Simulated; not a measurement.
What each rung costs, and what it gives

Saddle point of C2H2ClF3, closed shell (C₂H₂ClF₃ (FCC(F)(F)Cl) → C₂HClF₂ (FC=C(F)Cl) + HF; bonds formed: F1–H8; bonds broken: F1–C2, C5–H8), PBE0-D4/def2-TZVP structure:

```
8
angstrom
F -1.7814 0.1575 -0.1927
C 0.0027 -0.6848 0.0904
Cl 0.1035 -1.7212 -1.2197
F -0.3084 -1.2264 1.2197
C 0.5258 0.6360 0.0921
F 1.2591 0.9822 -0.9912
H 0.9532 0.9671 1.0357
H -0.7544 0.8896 -0.0343
```

Barriers are electronic and count from the start structure reached by relaxing down the imaginary mode.

Computed with an electronic-structure code (basis: as named in each row); correlated methods freeze the cores. B3LYP uses VWN-RPA correlation. Extrapolation: Hartree–Fock as exp(−7.88 √X), correlation as X^−2.97.

Times are rough, for one single point on 4 threads of a shared host (Oxide Virtual Turin-like).

The estimate by CCSD(T) at an estimated basis limit (MP2 extrapolated from triple and quadruple zeta, plus CCSD(T) − MP2 in triple zeta) is 327.2 kJ/mol.

```json
{"method": "HF", "basis": "STO-3G", "time (s)": "under 1", "barrier (kJ/mol)": "646.9", "method less estimate": "319.7"}
{"method": "PBE-D4", "basis": "STO-3G", "time (s)": "under 1", "barrier (kJ/mol)": "356.3", "method less estimate": "29.1"}
{"method": "SPW92", "basis": "def2-SVP", "time (s)": "under 1", "barrier (kJ/mol)": "277.7", "method less estimate": "-49.5"}
{"method": "PBE-D4", "basis": "def2-SVP", "time (s)": "1", "barrier (kJ/mol)": "280.3", "method less estimate": "-46.9"}
{"method": "B3LYP-D4", "basis": "6-31G", "time (s)": "1", "barrier (kJ/mol)": "307.5", "method less estimate": "-19.7"}
{"method": "PBE0-D4", "basis": "def2-SVP", "time (s)": "1", "barrier (kJ/mol)": "322.2", "method less estimate": "-5.0"}
{"method": "SPW92", "basis": "def2-TZVPP", "time (s)": "2", "barrier (kJ/mol)": "261.2", "method less estimate": "-66.0"}
{"method": "PBE-D4", "basis": "def2-TZVPP", "time (s)": "2", "barrier (kJ/mol)": "265.2", "method less estimate": "-62.0"}
{"method": "BLYP-D4", "basis": "def2-TZVPP", "time (s)": "3", "barrier (kJ/mol)": "263.8", "method less estimate": "-63.4"}
{"method": "PBE0-D4", "basis": "def2-TZVPP", "time (s)": "3", "barrier (kJ/mol)": "307.5", "method less estimate": "-19.7"}
{"method": "B3LYP-D4", "basis": "def2-TZVPP", "time (s)": "3", "barrier (kJ/mol)": "298.3", "method less estimate": "-28.9"}
{"method": "BHLYP-D4", "basis": "def2-TZVPP", "time (s)": "3", "barrier (kJ/mol)": "343.3", "method less estimate": "16.1"}
{"method": "CAM-B3LYP-D4", "basis": "def2-TZVPP", "time (s)": "3", "barrier (kJ/mol)": "314.3", "method less estimate": "-12.9"}
{"method": "r2SCAN-D4", "basis": "def2-TZVPP", "time (s)": "4", "barrier (kJ/mol)": "291.9", "method less estimate": "-35.3"}
{"method": "r2SCAN0-D4", "basis": "def2-TZVPP", "time (s)": "4", "barrier (kJ/mol)": "322.2", "method less estimate": "-5.0"}
{"method": "wB97M-V", "basis": "def2-SVP", "time (s)": "4", "barrier (kJ/mol)": "329.5", "method less estimate": "2.3"}
{"method": "wB97X-V", "basis": "def2-TZVPP", "time (s)": "6", "barrier (kJ/mol)": "324.3", "method less estimate": "-2.9"}
{"method": "B2PLYP", "basis": "def2-TZVPP", "time (s)": "6", "barrier (kJ/mol)": "309.7", "method less estimate": "-17.5"}
{"method": "RPA on PBE", "basis": "def2-TZVPP", "time (s)": "6", "barrier (kJ/mol)": "319.4", "method less estimate": "-7.8"}
{"method": "B97M-V", "basis": "def2-TZVPP", "time (s)": "6", "barrier (kJ/mol)": "306.4", "method less estimate": "-20.8"}
{"method": "wB97M-V", "basis": "def2-TZVPP", "time (s)": "6", "barrier (kJ/mol)": "314.7", "method less estimate": "-12.5"}
{"method": "PBE-QIDH", "basis": "def2-TZVPP", "time (s)": "6", "barrier (kJ/mol)": "332.4", "method less estimate": "5.2"}
{"method": "CCSD(T)", "basis": "def2-SVP", "time (s)": "7", "barrier (kJ/mol)": "349.8", "method less estimate": "22.6"}
{"method": "MP2", "basis": "def2-QZVPP", "time (s)": "21", "barrier (kJ/mol)": "324.1", "method less estimate": "-3.1"}
{"method": "CCSD(T)", "basis": "def2-TZVPP", "time (s)": "160", "barrier (kJ/mol)": "330.3", "method less estimate": "3.1"}
```

All methods are single points on the PBE0-D4 structures.

No T1 diagnostic of these runs exceeds 0.018.
